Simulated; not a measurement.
# C3H4O2: rigid torsion scan from a Python script

A script is to give a rigid torsion scan; the system is C3H4O2. SMILES: O=CC1CO1.

Program: the Python package of the program. Level of theory: r2SCAN+D3(BJ)/def2-SVP. These are calculated values, not measurements.

### 1 Starting point

Bond lengths: O1–C2 1.192 Å, C2–C3 1.454 Å, C3–C4 1.447 Å, C3–O5 1.451 Å, C4–O5 1.389 Å, C2–H6 1.111 Å, C3–H7 1.138 Å, C4–H8 1.067 Å, C4–H9 1.141 Å. Angles (14 of 16 angles, heavy atoms first): O1–C2–C3 118.4°, C2–C3–C4 124.6°, C2–C3–O5 115.8°, C4–C3–O5 57.3°, C3–C4–O5 61.5°, C3–O5–C4 61.2°, O1–C2–H6 124.1°, C3–C2–H6 117.4°, C2–C3–H7 115.1°, C4–C3–H7 115.7°, O5–C3–H7 115.3°, C3–C4–H8 121.7°, C3–C4–H9 114.7°, O5–C4–H8 120.7°.

The script holds or builds the structure itself.

### 2 The script

The input, c3h4o2.py:

```python
from dataclasses import dataclass

import dft as az
from ase import Atoms


@dataclass(frozen=True)
class Settings:
    basis_set: str = 'def2-SVP'
    functional: str = 'r2scan'
    dispersion: str = 'd3bj'
    force_tol: float = 0.02


settings = Settings()


def main() -> None:
    atoms = Atoms(['O', 'C', 'C', 'C', 'O', 'H', 'H', 'H', 'H'], positions=[
        (-0.761, 1.8178, 0.9634),
        (-0.2003, 1.3474, 0.0226),
        (0.456, 0.0594, 0.1801),
        (-0.148, -1.2154, -0.1404),
        (0.7419, -0.6568, -1.0486),
        (-0.1228, 1.8437, -0.9687),
        (1.2814, 0.0314, 0.9624),
        (0.1035, -2.1052, 0.3923),
        (-1.2622, -1.1688, -0.3802),
    ])

    first = (
        az.Crystal.molecule_from_ase(atoms).calculation()
        .basis(gaussian=settings.basis_set)
        .functional(settings.functional, dispersion=settings.dispersion)
        .relax(force_tolerance=settings.force_tol, max_steps=80)
    )
    atoms.positions = first.run(threads=1, pin='off').report['positions_ang']

    start = atoms.get_dihedral(3, 2, 1, 0)
    energies = {}
    for turn in range(0, 360, 40):
        turned = atoms.copy()
        turned.set_dihedral(3, 2, 1, 0, start + turn, indices=[0, 1, 5])
        job = (
            az.Crystal.molecule_from_ase(turned).calculation()
            .basis(gaussian=settings.basis_set)
            .functional(settings.functional, dispersion=settings.dispersion)
        )
        energies[round((start + turn) % 360)] = job.run(threads=1, pin='off').report['free_energy_ev']
    floor = min(energies.values())
    print('dihedral C3-C2-C1-O0 (deg)   E - E(min) (kcal/mol)')
    for angle, e in sorted(energies.items()):
        print(f'{angle:8d} {23.060548 * (e - floor):14.3f}  ' + '#' * int(30 * (e - floor) / max(max(energies.values()) - floor, 1e-9)))


if __name__ == '__main__':
    main()
```

### 3 Running it

On the command line:

```sh
> python c3h4o2.py
```

Standard output:

```text
DeckWarning: the engine holds no damping parameters fitted to this dispersion correction and functional, so the run takes those fitted to r2scan beside the three-body term, which d3bj leaves out (hamiltonian.dispersion, under Limitations)
dihedral C3-C2-C1-O0 (deg)   E - E(min) (kcal/mol)
      19          5.200  ##################
      59          6.412  ######################
      99          3.033  ##########
     139          0.000
     179          3.492  ############
     219          8.622  ##############################
     259          6.858  #######################
     299          2.980  ##########
     339          2.813  #########
```

(Warnings from the package without file and line.)

Wall time 49 s (1 thread of INTEL XEON PLATINUM 8581C at 2.10GHz (Emerald Rapids), shared host); peak memory 0.22 GiB.

### 4 How the relaxation of run 0 went

Step by step:

```csv
step,energy from step 1 (eV),largest force component (eV/Å)
1,0.0000,3.0213
2,-0.2127,1.4284
3,-0.2478,1.5868
4,-0.3432,0.6713
5,-0.3693,0.5177
6,-0.3783,0.2790
7,-0.3823,0.1807
8,-0.3834,0.1292
9,-0.3837,0.1480
10,-0.3847,0.0719
11,-0.3849,0.0171
```

Step 1 is the start.

Before: Bond lengths: O1–C2 1.192 Å, C2–C3 1.454 Å, C3–C4 1.447 Å, C3–O5 1.451 Å, C4–O5 1.389 Å, C2–H6 1.111 Å, C3–H7 1.138 Å, C4–H8 1.067 Å, C4–H9 1.141 Å. Angles (14 of 16 angles, heavy atoms first): O1–C2–C3 118.4°, C2–C3–C4 124.6°, C2–C3–O5 115.8°, C4–C3–O5 57.3°, C3–C4–O5 61.5°, C3–O5–C4 61.2°, O1–C2–H6 124.1°, C3–C2–H6 117.4°, C2–C3–H7 115.1°, C4–C3–H7 115.7°, O5–C3–H7 115.3°, C3–C4–H8 121.7°, C3–C4–H9 114.7°, O5–C4–H8 120.7°.

After: Bond lengths: O1–C2 1.205 Å, C2–C3 1.491 Å, C3–C4 1.479 Å, C3–O5 1.427 Å, C4–O5 1.406 Å, C2–H6 1.126 Å, C3–H7 1.099 Å, C4–H8 1.098 Å, C4–H9 1.100 Å. Angles (14 of 16 angles, heavy atoms first): O1–C2–C3 124.1°, C2–C3–C4 118.0°, C2–C3–O5 114.7°, C4–C3–O5 57.8°, C3–C4–O5 59.2°, C3–O5–C4 63.0°, O1–C2–H6 122.9°, C3–C2–H6 113.0°, C2–C3–H7 116.5°, C4–C3–H7 119.6°, O5–C3–H7 116.8°, C3–C4–H8 117.8°, C3–C4–H9 119.6°, O5–C4–H8 116.4°.

Run 0 is this relaxation; the runs after it count from 1.

### 5 Run by run

From the records of these 9 runs:

| run | turn (°) | energy from run 1 (eV) | SCF cycles | CPU time (s) |
| --- | --- | --- | --- | --- |
| 1 | 0 | 0.0000 | 18 | 2.2 |
| 2 | 40 | 0.1514 | 18 | 2.3 |
| 3 | 80 | 0.3739 | 19 | 2 |
| 4 | 120 | 0.2974 | 19 | 2.1 |
| 5 | 160 | 0.1292 | 19 | 2.2 |
| 6 | 200 | 0.1220 | 18 | 1.9 |
| 7 | 240 | 0.2255 | 19 | 2.2 |
| 8 | 280 | 0.2780 | 19 | 1.8 |
| 9 | 320 | 0.1315 | 18 | 2.1 |

### 6 Results

| quantity | value |
| --- | --- |
| runs compared | 9 |
| range of energy | 0.374 eV |
| lowest point, turn (°) | 0 |

The lowest point lies at a turn of 0°, the highest 0.374 eV (36.1 kJ/mol) above it at 80°. The grid can miss the true lowest and highest points, and the rest of the molecule is held rigid. Run 0: After 10 moves the largest shift is 0.721 Å, of atom 6 (H). The scan is rigid and the energies are electronic, in a modest basis. With rigid groups the curve can differ much from the relaxed path, the start wasn't checked as a minimum of this torsion, and equivalent turns needn't return to the same energy. A dispersion term here runs with damping parameters fitted for another variant or functional.
